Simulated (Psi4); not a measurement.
# BN2H5 (SMILES NBN): OMP2/6-311+G(d,p) (density fitting for correlation)

What is the vertical electron affinity of BN2H5 at OMP2/6-311+G** (density fitting for correlation)? 

The calculation is run with Psi4 1.11.

1 further run of the same task is left out (it didn't finish).

### 1 The structure to begin with

BN2H5: 8 atoms, total charge 0, spin state singlet. SMILES: `NBN`. Geometry: relaxed at PBE0-D4/def2-TZVP.

Bond lengths: N1–B2 1.409 Å, B2–N3 1.409 Å, N1–H4 1.005 Å, N1–H5 1.002 Å, B2–H6 1.200 Å, N3–H7 1.003 Å, N3–H8 1.005 Å. Angles: N1–B2–N3 122.9°, N1–B2–H6 118.5°, N3–B2–H6 118.5°, B2–N1–H4 124.5°, B2–N1–H5 121.9°, B2–N3–H7 121.9°, B2–N3–H8 124.5°, H4–N1–H5 113.6°, H7–N3–H8 113.6°.

### 2 The energy at OMP2/6-311+G(d,p) (density fitting for correlation)

The input, calc.dat:

```
memory 1.6 GB

molecule geom {
  0 1
  N     -0.971000     0.516500    -0.581100
  B      0.194200     0.386600     0.200500
  N      0.848200    -0.845200     0.401400
  H     -1.426800    -0.244500    -1.053400
  H     -1.423900     1.400900    -0.713700
  H      0.649700     1.368600     0.718000
  H      1.676700    -0.919800     0.960900
  H      0.545000    -1.720300     0.011600
  units angstrom
  symmetry c1
}

set puream true
set e_convergence 1e-09
set d_convergence 1e-08
set scf_type pk
set num_frozen_docc 3

e_tot, wfn = energy('omp2/6-311+G**', return_wfn=True)
print_variables()
```

On the command line:

```bash
psi4 -i calc.dat -o calc.out -n 1
```

calc.out (excerpt; [...] marks lines left out):

```text
[...]
  Running in c1 symmetry.
[...]
  Nuclear repulsion =   68.852594815844668
[...]
  Multiplicity = 1
[...]
  Nalpha       = 12
  Nbeta        = 12
[...]
    Number of basis functions: 96
[...]
   @RHF iter   1:  -136.43954686103552   -7.72416e-01   6.58671e-03 DIIS/ADIIS
[...]
   @RHF iter  10:  -136.62231419751186   -1.56604e-11   7.61784e-09 DIIS
[...]
    Orbital Energies [Eh]
    ---------------------
    Doubly Occupied:
       1A    -15.531227     2A    -15.531211     3A     -7.584337
       4A     -1.160466     5A     -1.121639     6A     -0.714366
       7A     -0.685040     8A     -0.654759     9A     -0.589554
      10A     -0.482356    11A     -0.459348    12A     -0.378288
[...]
  @RHF Final Energy:  -136.62231419751186
   => Energetics <=
    Nuclear Repulsion Energy =             68.8525948158446681
    One-Electron Energy =                -321.1646372398207632
    Two-Electron Energy =                 115.6897282264642541
    Total Energy =                       -136.6223141975118551
[...]
 Multipole Moments:
 ------------------------------------------------------------------------------------
     Multipole            Electronic (a.u.)      Nuclear  (a.u.)        Total (a.u.)
 ------------------------------------------------------------------------------------
 L = 1.  Multiply by 2.5417464519 to convert [e a0] to [Debye]
 Dipole X            :          0.0203324           -0.2026103           -0.1822779
 Dipole Y            :          0.0435778           -0.4364850           -0.3929072
 Dipole Z            :          0.0229345           -0.2298172           -0.2068827
 Magnitude           :                                                    0.4800018
[...]
	Warning: cc_lambda option is changed to TRUE
	For this residual convergence, default PCG convergence is:     1.00e-07
[...]
	DF-MP2 Total Energy (a.u.)         :  -137.08308833863009
[...]
	DF-MP2 Total Energy (a.u.)         :  -137.08828123407162
[...]
	DF-OMP2 Total Energy (a.u.)        :  -137.08828123407292
[...]
```

Wall time 16 s (1 thread of Intel Xeon Platinum 8488C (Sapphire Rapids), shared host); peak memory 0.35 GiB.

### 3 The doublet anion

The input, input.json:

```json
{
  "schema_name": "qcschema_input",
  "schema_version": 1,
  "molecule": {
    "schema_name": "qcschema_molecule",
    "schema_version": 2,
    "symbols": ["N", "B", "N", "H", "H", "H", "H", "H"],
    "geometry": [-1.83492407, 0.97604354, -1.09811985, 0.36698481, 0.73056812, 0.37889009, 1.6028657, -1.59719652, 0.75853607, -2.69626123, -0.46203804, -1.9906375, -2.69078103, 2.64731733, -1.34869754, 1.22775506, 2.58627917, 1.35682336, 3.16850379, -1.73817009, 1.81583783, 1.02990074, -3.25089585, 0.02192082],
    "molecular_charge": -1,
    "molecular_multiplicity": 2,
    "fix_symmetry": "c1",
    "fix_com": true,
    "fix_orientation": true
  },
  "driver": "energy",
  "model": {
    "method": "omp2",
    "basis": "6-311+G**"
  },
  "keywords": {
    "reference": "uhf",
    "puream": true,
    "e_convergence": 1e-09,
    "d_convergence": 1e-08,
    "scf_type": "pk",
    "num_frozen_docc": 3,
    "maxiter": 200
  }
}
```

On the command line:

```bash
psi4 --qcschema input.json -n 1 --memory 1600MB
```

stdout (excerpt; [...] marks lines left out):

```text
[...]
  Running in c1 symmetry.
[...]
  Nuclear repulsion =   68.852594849825280
[...]
  Multiplicity = 2
[...]
  Nalpha       = 13
  Nbeta        = 12
[...]
    Number of basis functions: 96
[...]
   @UHF iter   1:  -136.11400676798442   -4.46876e-01   8.38688e-03 ADIIS/DIIS
[...]
   @UHF iter  17:  -136.56821699204400   -3.78009e-12   3.08989e-09 DIIS
[...]
   @S^2 Observed:                7.504877626E-01
[...]
  @UHF Final Energy:  -136.56821699204400
   => Energetics <=
    Nuclear Repulsion Energy =             68.8525948498252802
    One-Electron Energy =                -324.6481166762991961
    Two-Electron Energy =                 119.2273048344299298
    Total Energy =                       -136.5682169920440003
  UHF NO Occupations:
  HONO-2 :   11  A 1.9999645
  HONO-1 :   12  A 1.9998639
[...]
 Multipole Moments:
 ------------------------------------------------------------------------------------
     Multipole            Electronic (a.u.)      Nuclear  (a.u.)        Total (a.u.)
 ------------------------------------------------------------------------------------
 L = 1.  Multiply by 2.5417464519 to convert [e a0] to [Debye]
 Dipole X            :          0.4857619            0.2496328            0.7353946
 Dipole Y            :          2.5592023           -0.9127377            1.6464646
 Dipole Z            :          1.5006676           -0.6273890            0.8732785
 Magnitude           :                                                    2.0035634
[...]
	Warning: cc_lambda option is changed to TRUE
	For this residual convergence, default PCG convergence is:     1.00e-07
[...]
	DF-SCS-MP2 Total Energy (a.u.)     :  -137.03177289170310
	DF-SOS-MP2 Total Energy (a.u.)     :  -137.02877591756922
[...]
	DF-SCS-OMP2 Total Energy (a.u.)    :  -137.03683225353038
	DF-SOS-OMP2 Total Energy (a.u.)    :  -136.99659361454133
	DF-SCS(N)-OMP2 Total Energy (a.u.) :  -136.77305087540876
[...]
	DF-OMP2 Total Energy (a.u.)        :  -137.04464240599251
[...]
```

The result, in JSON:

```text
{
 "driver": "energy",
 "model": {
  "method": "omp2",
  "basis": "6-311+G**"
 },
 "success": true,
 "return_result": -137.0446424059925,
 "properties": {
  "calcinfo_nbasis": 96,
  "calcinfo_nmo": 96,
  "calcinfo_nalpha": 13,
  "calcinfo_nbeta": 12,
  "calcinfo_natom": 8,
  "nuclear_repulsion_energy": 68.85259484982528,
  "return_energy": -137.0446424059925,
  "scf_one_electron_energy": -324.6481166762992,
  "scf_two_electron_energy": 119.22730483442993,
  "scf_dipole_moment": [0.7353946407967854, 1.6464645697158633, 0.8732785451274839],
  "scf_total_energy": -136.568216992044,
  "scf_iterations": 17,
  "mp2_same_spin_correlation_energy": -0.11527375136898188,
  "mp2_opposite_spin_correlation_energy": -0.35427609655787073,
  "mp2_singles_energy": 0.0,
  "mp2_doubles_energy": -0.4695498479268526,
  "mp2_correlation_energy": -0.4695498479268565,
  "mp2_total_energy": -137.03776683997086
 }
}
```

Run time: 42 s. Hardware: 1 thread of Intel Xeon Platinum 8488C (Sapphire Rapids), shared host; peak memory 0.35 GiB.

### 4 Results

At OMP2/6-311+G** (density fitting for correlation), 3 core orbitals frozen:

| quantity | value |
| --- | --- |
| singlet BN2H5: total energy | -137.08828 Eh |
| singlet BN2H5: HOMO energy (Hartree–Fock orbitals) | -10.29 eV |
| singlet BN2H5: LUMO energy (Hartree–Fock orbitals) | 1.51 eV |
| singlet BN2H5: HOMO–LUMO gap (Hartree–Fock orbitals) | 11.80 eV |
| singlet BN2H5: correlation energy (3 core orbitals frozen) | -466.0 mEh |
| doublet anion: total energy | -137.04464 Eh |
| doublet anion: HOMO energy (Hartree–Fock orbitals) (highest over α and β) | 1.43 eV |
| doublet anion: LUMO energy (Hartree–Fock orbitals) (lowest over α and β) | 4.39 eV |
| doublet anion: correlation energy (3 core orbitals frozen) | -476.4 mEh |
| doublet anion: ⟨S²⟩ of the reference determinant | 0.750 |
| vertical electron affinity (to the doublet anion) | -1.187 eV |

The anion lies 1.19 eV (115 kJ/mol) above the neutral: the electron isn't bound at this level, and such a value depends on the basis. The HOMO (doublet anion) lies at positive energy, 1.43 eV: the electron is unbound at this level or held by a compact basis; values depend on the basis.
